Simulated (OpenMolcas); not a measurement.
# C3H3NS (thiazole): a chain of runs

Aim: the energy (HF/ANO-S-MB), then the vertical excitations (CASSCF(6,5)/ANO-S-VDZP), then the vertical excitations (CASPT2(6,5)/ANO-S-VDZP) of C3H3NS (thiazole). 

The results are computed with OpenMolcas 26.06.

**1. The molecule**

C3H3NS has 8 atoms, charge 0, and is taken as a singlet. As SMILES, `c1cscn1`. Geometry: relaxed at PBE0-D4/def2-TZVP.

Bond lengths: C1–C2 1.361 Å, C2–S3 1.704 Å, S3–C4 1.716 Å, C1–N5 1.363 Å, C4–N5 1.296 Å, C1–H6 1.082 Å, C2–H7 1.079 Å, C4–H8 1.082 Å. Some angles: C1–C2–S3 109.5°, C2–C1–N5 115.8°, C2–S3–C4 89.4°, S3–C4–N5 115.0°, C1–N5–C4 110.4°, C1–C2–H7 128.7°, S3–C2–H7 121.8°, C2–C1–H6 124.8°, N5–C1–H6 119.4°, S3–C4–H8 121.0°.

**2. A single-point energy at HF/ANO-S-MB (run 1)**

Input file mol.xyz:

```xyz
8

C     -0.315900     0.794600     0.466600
C      0.996500     0.480400     0.288700
S      1.117900    -0.982000    -0.578300
C     -0.594400    -1.067400    -0.640100
N     -1.212700    -0.085900    -0.061700
H     -0.675700     1.673200     0.985500
H      1.870300     1.021500     0.615600
H     -1.093800    -1.891400    -1.132100
```

Input file step1.inp:

```
&GATEWAY
Coord
mol.xyz
Basis
ANO-S-MB
Group
NoSym
&SEWARD
&SCF
PrOrbitals
0
```

The run is started by

```sh
$ export MOLCAS_MEM=1860
$ pymolcas step1.inp > step1.log
```

Output, shortened:

```text
--- Start Module: gateway ---
[...]
--- Stop Module: gateway /rc=_RC_ALL_IS_WELL_ ---
--- Start Module: seward ---
[...]
      Basis functions           32
--- Stop Module: seward /rc=_RC_ALL_IS_WELL_ ---
[...]
--- Start Module: scf ---
[...]
       Convergence after  12 Iterations
[...]
::    Total SCF energy                               -566.8534903247
[...]
      Total spin, S                                     0.0000000000
[...]
      Total electronic charge=   44.000000
      Total            charge=   -0.000000
[...]
      Dipole Moment (debye):
      Origin of the operator (angstrom)=    0.2341   -0.3447   -0.2059
                   X=  1.9038E+00               Y= -3.1581E-01               Z= -1.7483E-01           Total=  1.9377E+00
      Quadrupole Moment (debye*angstrom):
[...]
--- Stop Module: scf /rc=_RC_ALL_IS_WELL_ ---
[...]
```

Wall time 2.2 s (1 thread of Arm Neoverse V1, shared host); peak memory 0.37 GiB.

**3. The excited states at CASSCF(6,5)/ANO-S-VDZP (RICD fitting, 3 states averaged) (run 2)**

mol.xyz is that of step 2.

Input file step2.input:

```
&GATEWAY
 COORD = mol.xyz
 BASIS = ANO-S-MB
 GROUP = NoSym

&SEWARD

&RASSCF
 FILEORB = $CurrDir/step1.ScfOrb
 ALTER = 1
 1 18 20
 SPIN = 1
 NACTEL = 6 0 0
 INACTIVE = 19
 RAS2 = 5
 CIROOT = 3 3 1
 ORBLISTING = Nothing
>>> COPY $Project.RunFile RUNFIL1
>>> COPY $Project.RasOrb INPORB

&GATEWAY
 COORD = mol.xyz
 BASIS = ANO-S-VDZP
 GROUP = NoSym
 RICD

&SEWARD
>>> COPY $Project.RunFile RUNFIL2

&EXPBAS

&RASSCF
 FILEORB = $Project.ExpOrb
 SPIN = 1
 NACTEL = 6 0 0
 INACTIVE = 19
 RAS2 = 5
 CIROOT = 3 3 1
 ORBLISTING = Nothing
 ORBAPPEAR = Compact
```

The run is started by

```sh
$ export MOLCAS_MEM=1860
$ pymolcas step2.input > step2.log
```

Output, shortened:

```text
[...]
      Basis functions           32
[...]
      Number of active orbitals                  5
[...]
      Spin quantum number                      0.0
[...]
      Active orbitals                            5
[...]
      Number of CSFs                            50
[...]
      Number of root(s) required                 3
[...]
      Convergence after 25 iterations
[...]
      printout of CI-coefficients larger than  0.05 for root  1
      energy=    -566.911084
      conf/sym  11111     Coeff  Weight
             1  22200  -0.94607 0.89506
             2  22ud0  -0.07399 0.00547
             3  22020   0.14963 0.02239
             6  22002   0.06880 0.00473
             7  2u2d0   0.12380 0.01533
            10  2udud   0.07176 0.00515
[...]
      Natural orbitals and occupation numbers for root  1
      sym 1:   1.989253   1.938765   1.900852   0.100521   0.070608
      Natural orbitals and occupation numbers for root  2
      sym 1:   1.955738   1.202335   1.638896   0.826877   0.376154
      Natural orbitals and occupation numbers for root  3
      sym 1:   1.968265   1.744653   1.159274   0.879507   0.248301
      ************************************************************************************************************************
      *                                                    Final results                                                     *
[...]
::    RASSCF root number  1 Total energy:   -566.91108441
::    RASSCF root number  2 Total energy:   -566.66185425
::    RASSCF root number  3 Total energy:   -566.59227961
[...]
      Basis functions           89
[...]
      Convergence after 13 iterations
[...]
      Natural orbitals and occupation numbers for root  1
      sym 1:   1.990987   1.947259   1.919602   0.080182   0.061970
      Natural orbitals and occupation numbers for root  2
      sym 1:   1.959884   1.183835   1.687541   0.846698   0.322041
      Natural orbitals and occupation numbers for root  3
      sym 1:   1.962946   1.832198   1.326697   0.738807   0.139352
      ************************************************************************************************************************
      *                                                    Final results                                                     *
[...]
::    RASSCF root number  1 Total energy:   -567.38850785
::    RASSCF root number  2 Total energy:   -567.15199526
::    RASSCF root number  3 Total energy:   -567.11031373
[...]
```

Wall time 11 s (1 thread of Arm Neoverse V1, shared host); peak memory 0.37 GiB.

The roots found:

| excited state | energy (eV) |
| --- | --- |
| 1 | 6.436 |
| 2 | 7.570 |

**4. The vertical excitations at CASPT2(6,5)/ANO-S-VDZP (RICD fitting, ipea shift 0.25 Eh, pt2 variant MS, 3 states averaged) (run 3)**

mol.xyz is that of step 3.

Input file step3.inp:

```
&GATEWAY
Coord = mol.xyz
Basis = ANO-S-VDZP
Group = NoSym
RICD
&SEWARD
&RASSCF
FileOrb = $CurrDir/step2.RasOrb
Spin = 1
Nactel = 6 0 0
Inactive = 19
Ras2 = 5
CIRoot = 3 3 1
OrbListing = Nothing
OrbAppear = Compact
&CASPT2
Multistate = all
Imaginary = 0.2
&RASSI
NrOfJobIphs = 1 all
IphNames
JOBMIX
EJob
```

The run is started by

```sh
$ export MOLCAS_MEM=1860
$ pymolcas step3.inp > step3.log
```

Output, shortened:

```text
--- Start Module: gateway ---
[...]
      Basis functions           89
[...]
      Number of active orbitals                  5
[...]
      Spin quantum number                      0.0
[...]
      Active orbitals                            5
[...]
      Number of CSFs                            50
[...]
      Number of root(s) required                 3
[...]
      Convergence after  4 iterations
[...]
      printout of CI-coefficients larger than  0.05 for root  1
      energy=    -567.388509
      conf/sym  11111     Coeff  Weight
             1  22200  -0.94497 0.89297
             2  22ud0   0.16185 0.02620
             3  22020   0.11593 0.01344
             6  22002   0.08148 0.00664
             7  2u2d0   0.10506 0.01104
            10  2udud   0.08837 0.00781
[...]
      Natural orbitals and occupation numbers for root  1
      sym 1:   1.990988   1.947257   1.919602   0.080183   0.061970
      Natural orbitals and occupation numbers for root  2
      sym 1:   1.959887   1.183847   1.687523   0.846687   0.322057
      Natural orbitals and occupation numbers for root  3
      sym 1:   1.962944   1.832241   1.326653   0.738825   0.139336
      ************************************************************************************************************************
      *                                                    Final results                                                     *
[...]
::    RASSCF root number  1 Total energy:   -567.38850852
::    RASSCF root number  2 Total energy:   -567.15199430
[...]
      Dipole Moment (debye):
      Origin of the operator (angstrom)=    0.2341   -0.3447   -0.2059
                   X=  2.3667E+00               Y= -7.8142E-01               Z= -4.4801E-01           Total=  2.5323E+00
      Quadrupole Moment (debye*angstrom):
[...]
--- Start Module: caspt2 ---
[...]
::    MS-CASPT2 Root  3     Total energy:   -567.78326472
[...]
::    RASSI State    1     Total energy:    -568.01880818500445
::    RASSI State    2     Total energy:    -567.80448502305603
::    RASSI State    3     Total energy:    -567.78326472333993
[...]
  SPIN-FREE ENERGIES:
  (Shifted by EMIN (a.u.) =       -568.0188081850)
 SF State       Relative EMIN(au)   Rel lowest level(eV)    D:o, cm**(-1)
     1             0.0000000000        0.0000000000              0.0000
     2             0.2143231619        5.8320303412          47038.4970
     3             0.2355434617        6.4094641131          51695.8144
[...]
```

It took 8.7 s on 1 thread of Arm Neoverse V1, shared host; peak memory 0.085 GiB.

The roots found:

| excited state | energy (eV) | strength |
| --- | --- | --- |
| 1 | 5.832 | 0.1306 |
| 2 | 6.409 | 0.1400 |

**5. Results**

```
                                                                        quantity          value
                                                run 1, HF/ANO-S-MB: total energy  -566.85349 Eh
                                               run 1, HF/ANO-S-MB: dipole moment         1.94 D
                                                 run 1, HF/ANO-S-MB: HOMO energy      -12.40 eV
                                                 run 1, HF/ANO-S-MB: LUMO energy        1.01 eV
                                               run 1, HF/ANO-S-MB: HOMO–LUMO gap       13.41 eV
                  run 2, CASSCF(6,5)/ANO-S-VDZP: energy of the lowest of 3 roots  -567.38851 Eh
                   run 2, CASSCF(6,5)/ANO-S-VDZP: dipole moment (CASSCF density)         1.43 D
run 2, CASSCF(6,5)/ANO-S-VDZP: lowest excitation energy within this active space        6.44 eV
                  run 3, CASPT2(6,5)/ANO-S-VDZP: energy of the lowest of 3 roots  -568.01881 Eh
                   run 3, CASPT2(6,5)/ANO-S-VDZP: dipole moment (CASSCF density)         1.43 D
run 3, CASPT2(6,5)/ANO-S-VDZP: lowest excitation energy within this active space        5.83 eV
```

In words: The orbitals (run 2, CASSCF(6,5)/ANO-S-VDZP) are averaged over several states, so each root lies above its own optimum (it can stand above Hartree-Fock), and forces and dipoles share that bias. The basis has no diffuse functions, so Rydberg states are missing or pushed up, and the true lowest state may lie lower. The brightest of the 2 transitions from the ground state lies at 6.41 eV (193 nm, f = 0.140); the lowest, at 5.83 eV, has f = 0.131.
